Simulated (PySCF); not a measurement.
PySCF input for CHO, SMILES [CH]=O (connectivity only; charge and spin as stated), charge +1, multiplicity 1, PBE/def2-TZVPD. Coordinates come from a r2SCAN-D4/def2-TZVPD optimisation. The isomer is the one that the SMILES or the coordinates give; other isomers of the formula were not compared.

```python
import numpy as np
from pyscf import gto, scf, dft, lo
from pyscf.data import radii
from pyscf.prop.polarizability import rks as pol

mol = gto.M(
    atom='''
    C     0.00000000    0.00000000    0.51566610
    O     0.00000000    0.00000000   -0.58832823
    H     0.00000000    0.00000000    1.61262930
    ''',
    basis='def2-TZVPD',
    charge=1,
    spin=0,
    symmetry=True,
    symmetry_subgroup='C2v',
    max_memory=1600,
    verbose=4,
)
mf = dft.RKS(mol, xc='pbe').density_fit(auxbasis='def2-universal-jkfit')
mf.grids.level = 3
mf.conv_tol = 1e-10
mf.max_cycle = 100
mf.kernel()
mf.analyze()

# [left out here: the lines that compute and print the populations, bond orders and multipoles]
```

Program output:

```
PySCF version 2.14.0

[INPUT] verbose = 4
[INPUT] num. atoms = 3
[INPUT] num. electrons = 14
[INPUT] charge = 1
[INPUT] spin (= nelec alpha-beta = 2S) = 0
[INPUT] symmetry True subgroup C2v
[INPUT] Mole.unit = angstrom
[INPUT] Symbol           X                Y                Z      unit          X                Y                Z       unit  Magmom
[INPUT]  1 C      0.000000000000   0.000000000000   0.515666100000 AA    0.000000000000   0.000000000000   0.974467700723 Bohr   0.0
[INPUT]  2 O      0.000000000000   0.000000000000  -0.588328230000 AA    0.000000000000   0.000000000000  -1.111779226050 Bohr   0.0
[INPUT]  3 H      0.000000000000   0.000000000000   1.612629300000 AA    0.000000000000   0.000000000000   3.047427717449 Bohr   0.0

nuclear repulsion = 27.8256784255811
point group symmetry = Coov, use subgroup C2v
symmetry origin: [0.00000000e+00 0.00000000e+00 7.55890447e-09]
symmetry axis x: [1. 0. 0.]
symmetry axis y: [0. 1. 0.]
symmetry axis z: [0. 0. 1.]
num. orbitals of irrep A1 = 40
num. orbitals of irrep A2 = 8
num. orbitals of irrep B1 = 19
num. orbitals of irrep B2 = 19
number of shells = 32
number of NR pGTOs = 118
number of NR cGTOs = 86
basis = def2-TZVPD
ecp = {}


[settings echo left out]
init E= -114.064323699096
HOMO (B2) = -0.492495883986112  LUMO (B2) = -0.102048982752643  gap/eV = 10.62460
cycle= 1 E= -113.379198484632  delta_E= 0.685  |g|= 0.66  |ddm|= 1.46
HOMO (A1) = -0.67785561840245  LUMO (B1) = -0.405778548738868  gap/eV = 7.40359
cycle= 2 E= -112.353670941775  delta_E= 1.03  |g|= 2.35  |ddm|= 1.26
HOMO (B2) = -0.795639808808833  LUMO (B1) = -0.434085968892213  gap/eV = 9.83838
cycle= 3 E= -113.470783429238  delta_E= -1.12  |g|= 0.0443  |ddm|= 0.96
HOMO (B2) = -0.77342750684625  LUMO (B2) = -0.416705880809346  gap/eV = 9.70689
cycle= 4 E= -113.471044544463  delta_E= -0.000261  |g|= 0.0266  |ddm|= 0.0484
HOMO (B2) = -0.779772392035907  LUMO (B2) = -0.421888492404244  gap/eV = 9.73852
cycle= 5 E= -113.471178582368  delta_E= -0.000134  |g|= 0.00304  |ddm|= 0.0178
HOMO (B2) = -0.779485403724662  LUMO (B1) = -0.421533357977814  gap/eV = 9.74037
cycle= 6 E= -113.471180461249  delta_E= -1.88e-06  |g|= 0.000717  |ddm|= 0.0017
HOMO (B1) = -0.779534835035517  LUMO (B1) = -0.421553820663574  gap/eV = 9.74116
cycle= 7 E= -113.471180564458  delta_E= -1.03e-07  |g|= 4.19e-05  |ddm|= 0.00042
HOMO (B2) = -0.779518865567507  LUMO (B2) = -0.421537632325095  gap/eV = 9.74117
cycle= 8 E= -113.471180564846  delta_E= -3.88e-10  |g|= 1.33e-05  |ddm|= 3.12e-05
HOMO (B2) = -0.779518918378746  LUMO (B1) = -0.421537767868005  gap/eV = 9.74116
cycle= 9 E= -113.471180564872  delta_E= -2.56e-11  |g|= 4.31e-06  |ddm|= 3.85e-06
HOMO (B2) = -0.779519712196959  LUMO (B1) = -0.421537721317487  gap/eV = 9.74119
Extra cycle  E= -113.471180564832  delta_E= 3.96e-11  |g|= 1.54e-05  |ddm|= 7.68e-06
converged SCF energy = -113.471180564832
**** SCF Summaries ****
Total Energy =                        -113.471180564831968
Nuclear Repulsion Energy =              27.825678425581117
One-electron Energy =                 -204.015266109202429
Two-electron Energy =                   62.718407118789344
Two-electron Coulomb Energy =           76.572260727174367
DFT Exchange-Correlation Energy =      -13.853853608385020
HOMO-LUMO gap [eV] =                     9.741186142029434
Wave-function symmetry = A1
occupancy for each irrep:     A1   A2   B1   B2
                               5    0    1    1
**** MO energy ****
MO #1 (A1 #1), energy= -19.2190161188658 occ= 2
MO #2 (A1 #2), energy= -10.3883846627934 occ= 2
MO #3 (A1 #3), energy= -1.43555438572945 occ= 2
MO #4 (A1 #4), energy= -0.921530041629303 occ= 2
MO #5 (A1 #5), energy= -0.810273425040346 occ= 2
MO #6 (B1 #1), energy= -0.77951971219696 occ= 2
MO #7 (B2 #1), energy= -0.779519712196959 occ= 2
MO #8 (B1 #2), energy= -0.421537721317487 occ= 0
MO #9 (B2 #2), energy= -0.421537721317486 occ= 0
MO #10 (A1 #6), energy= -0.281034748266674 occ= 0
MO #11 (A1 #7), energy= -0.189448795177633 occ= 0
MO #12 (B1 #3), energy= -0.118967919176099 occ= 0
MO #13 (B2 #3), energy= -0.118967919176098 occ= 0
MO #14 (A1 #8), energy= -0.0908747171140014 occ= 0
MO #15 (A2 #1), energy= -0.0406973493736509 occ= 0
MO #16 (A1 #9), energy= -0.0406973336830418 occ= 0
MO #17 (B1 #4), energy= -0.0366434436322728 occ= 0
MO #18 (B2 #4), energy= -0.036643443632271 occ= 0
MO #19 (A1 #10), energy= -0.0121089641418841 occ= 0
MO #20 (A1 #11), energy= 0.0136482476670885 occ= 0
MO #21 (A1 #12), energy= 0.0822640194197852 occ= 0
MO #22 (B1 #5), energy= 0.100716887069803 occ= 0
MO #23 (B2 #5), energy= 0.100716887069801 occ= 0
MO #24 (A1 #13), energy= 0.146499274852935 occ= 0
MO #25 (B1 #6), energy= 0.156578280391446 occ= 0
MO #26 (B2 #6), energy= 0.156578280391458 occ= 0
MO #27 (A1 #14), energy= 0.204913935997705 occ= 0
MO #28 (A2 #2), energy= 0.204913951911369 occ= 0
MO #29 (A1 #15), energy= 0.26773076055359 occ= 0
MO #30 (B1 #7), energy= 0.276170929699955 occ= 0
MO #31 (B2 #7), energy= 0.276170929699965 occ= 0
MO #32 (A1 #16), energy= 0.298657512639785 occ= 0
MO #33 (A1 #17), energy= 0.362107596462842 occ= 0
MO #34 (A2 #3), energy= 0.484965378300021 occ= 0
MO #35 (A1 #18), energy= 0.484965398973613 occ= 0
MO #36 (A1 #19), energy= 0.498756183310544 occ= 0
MO #37 (B1 #8), energy= 0.552243725980485 occ= 0
MO #38 (B2 #8), energy= 0.552243725980485 occ= 0
MO #39 (A1 #20), energy= 0.570161688814075 occ= 0
MO #40 (B1 #9), energy= 0.629962350677056 occ= 0
MO #41 (B2 #9), energy= 0.629962350677087 occ= 0
MO #42 (A1 #21), energy= 0.822717292872106 occ= 0
MO #43 (A1 #22), energy= 1.12357066300982 occ= 0
MO #44 (B1 #10), energy= 1.18980418816515 occ= 0
MO #45 (B2 #10), energy= 1.18980418816516 occ= 0
MO #46 (A1 #23), energy= 1.30168353949828 occ= 0
MO #47 (A1 #24), energy= 1.3205382493792 occ= 0
MO #48 (A2 #4), energy= 1.32053835835836 occ= 0
MO #49 (B1 #11), energy= 1.40025191509862 occ= 0
MO #50 (B2 #11), energy= 1.40025191509863 occ= 0
MO #51 (A1 #25), energy= 1.57012989693811 occ= 0
MO #52 (A1 #26), energy= 1.89462357132113 occ= 0
MO #53 (B1 #12), energy= 1.90322742943962 occ= 0
MO #54 (B2 #12), energy= 1.90322742943966 occ= 0
MO #55 (A1 #27), energy= 2.1067444236858 occ= 0
MO #56 (B1 #13), energy= 2.20350918318782 occ= 0
MO #57 (B2 #13), energy= 2.20350918318782 occ= 0
MO #58 (A2 #5), energy= 2.39017871478543 occ= 0
MO #59 (A1 #28), energy= 2.39017886338854 occ= 0
MO #60 (B1 #14), energy= 2.42449778645858 occ= 0
MO #61 (B2 #14), energy= 2.42449778645858 occ= 0
MO #62 (A1 #29), energy= 2.54157041545448 occ= 0
MO #63 (A1 #30), energy= 2.58996859999057 occ= 0
MO #64 (A2 #6), energy= 2.58996867083876 occ= 0
MO #65 (B1 #15), energy= 2.7535939945672 occ= 0
MO #66 (B2 #15), energy= 2.7535939945672 occ= 0
MO #67 (A1 #31), energy= 2.87979001799308 occ= 0
MO #68 (A1 #32), energy= 3.24373325395951 occ= 0
MO #69 (B1 #16), energy= 3.36222588043084 occ= 0
MO #70 (B2 #16), energy= 3.36222588043084 occ= 0
MO #71 (A1 #33), energy= 3.88753630973715 occ= 0
MO #72 (B1 #17), energy= 4.63429263784576 occ= 0
MO #73 (B2 #17), energy= 4.63429263784576 occ= 0
MO #74 (A1 #34), energy= 4.71826198111558 occ= 0
MO #75 (A2 #7), energy= 5.07824212306216 occ= 0
MO #76 (A1 #35), energy= 5.07824424555423 occ= 0
MO #77 (A1 #36), energy= 5.88854623610872 occ= 0
MO #78 (A2 #8), energy= 5.8885578898861 occ= 0
MO #79 (B1 #18), energy= 5.92855382475202 occ= 0
MO #80 (B2 #18), energy= 5.92855382475203 occ= 0
MO #81 (A1 #37), energy= 6.1962923011846 occ= 0
MO #82 (B1 #19), energy= 6.27066927828713 occ= 0
MO #83 (B2 #19), energy= 6.27066927828713 occ= 0
MO #84 (A1 #38), energy= 6.85583863706564 occ= 0
MO #85 (A1 #39), energy= 21.7587769822126 occ= 0
MO #86 (A1 #40), energy= 43.2979539189748 occ= 0
 ** Mulliken pop on meta-lowdin orthogonal AOs  **
 ** Mulliken pop  **
pop of  0 C 1s            1.99985
pop of  0 C 2s            1.02342
pop of  0 C 3s            0.01336
pop of  0 C 4s            0.00198
pop of  0 C 5s            0.00036
pop of  0 C 6s            0.00008
pop of  0 C 2px           0.65417
pop of  0 C 2py           0.65417
pop of  0 C 2pz           1.02690
pop of  0 C 3px           0.01227
pop of  0 C 3py           0.01227
pop of  0 C 3pz           0.01636
pop of  0 C 4px           0.00013
pop of  0 C 4py           0.00013
pop of  0 C 4pz           0.00404
pop of  0 C 3dxy          0.00000
pop of  0 C 3dyz          0.00156
pop of  0 C 3dz^2         0.00361
pop of  0 C 3dxz          0.00156
pop of  0 C 3dx2-y2       0.00000
pop of  0 C 4dxy          0.00000
pop of  0 C 4dyz          0.00178
pop of  0 C 4dz^2         0.00015
pop of  0 C 4dxz          0.00178
pop of  0 C 4dx2-y2       0.00000
pop of  0 C 5dxy          0.00000
pop of  0 C 5dyz          0.00087
pop of  0 C 5dz^2         0.00139
pop of  0 C 5dxz          0.00087
pop of  0 C 5dx2-y2       0.00000
pop of  0 C 4f-3          0.00000
pop of  0 C 4f-2          0.00000
pop of  0 C 4f-1          0.00085
pop of  0 C 4f+0          0.00523
pop of  0 C 4f+1          0.00085
pop of  0 C 4f+2          0.00000
pop of  0 C 4f+3          0.00000
pop of  1 O 1s            1.99993
pop of  1 O 2s            1.63360
pop of  1 O 3s            0.00814
pop of  1 O 4s            0.00053
pop of  1 O 5s            0.00083
pop of  1 O 6s            0.00043
pop of  1 O 2px           1.30858
pop of  1 O 2py           1.30858
pop of  1 O 2pz           1.54247
pop of  1 O 3px           0.01101
pop of  1 O 3py           0.01101
pop of  1 O 3pz           0.00492
pop of  1 O 4px           0.00012
pop of  1 O 4py           0.00012
pop of  1 O 4pz           0.00169
pop of  1 O 5px           0.00000
pop of  1 O 5py           0.00000
pop of  1 O 5pz           0.00042
pop of  1 O 3dxy          0.00000
pop of  1 O 3dyz          0.00503
pop of  1 O 3dz^2         0.01644
pop of  1 O 3dxz          0.00503
pop of  1 O 3dx2-y2       0.00000
pop of  1 O 4dxy          0.00000
pop of  1 O 4dyz          0.00000
pop of  1 O 4dz^2         0.00290
pop of  1 O 4dxz          0.00000
pop of  1 O 4dx2-y2       0.00000
pop of  1 O 5dxy          0.00000
pop of  1 O 5dyz          0.00057
pop of  1 O 5dz^2         0.00048
pop of  1 O 5dxz          0.00057
pop of  1 O 5dx2-y2       0.00000
pop of  1 O 4f-3          0.00000
pop of  1 O 4f-2          0.00000
pop of  1 O 4f-1          0.00040
pop of  1 O 4f+0          0.00123
pop of  1 O 4f+1          0.00040
pop of  1 O 4f+2          0.00000
pop of  1 O 4f+3          0.00000
pop of  2 H 1s            0.66694
pop of  2 H 2s            0.01221
pop of  2 H 3s            0.00675
pop of  2 H 2px           0.00086
pop of  2 H 2py           0.00086
pop of  2 H 2pz           0.00157
pop of  2 H 3px           0.00179
pop of  2 H 3py           0.00179
pop of  2 H 3pz           0.00176
 [note: PySCF takes these on meta-Lowdin orbitals]
 ** Mulliken atomic charges  **
charge of    0C =      0.56001
charge of    1O =      0.13455
charge of    2H =      0.30545

WARN: System has nonzero charge 1; the dipole moment is origin-dependent.
Location of origin: [0. 0. 0.]

Dipole moment(X, Y, Z, Debye):  0.00000,  0.00000,  3.55765
Mulliken charges [0.3678 0.2194 0.4128] spin [0. 0. 0.]
lowdin charges [0.3567 0.4383 0.205 ] spin [0. 0. 0.]
meta_lowdin charges [0.56   0.1345 0.3054] spin [0. 0. 0.]
IAO charges [0.5567 0.0997 0.3435] spin [0. 0. 0.]
bond order C1-O2: Mayer 2.768, Wiberg (Lowdin) 3.505
bond order C1-H3: Mayer 0.760, Wiberg (Lowdin) 0.832
bond order O2-H3: Mayer 0.021, Wiberg (Lowdin) 0.247
dipole / D [0.     0.     3.5576] traceless quadrupole (Buckingham) / D A [[-2.6085  0.      0.    ]
 [ 0.     -2.6085  0.    ]
 [ 0.      0.      5.2171]]
ESP charges [0.5014 0.1457 0.3528]
Isotropic polarizability 9.79066307812
Polarizability anisotropy 6.09417728389
```

The run converged.
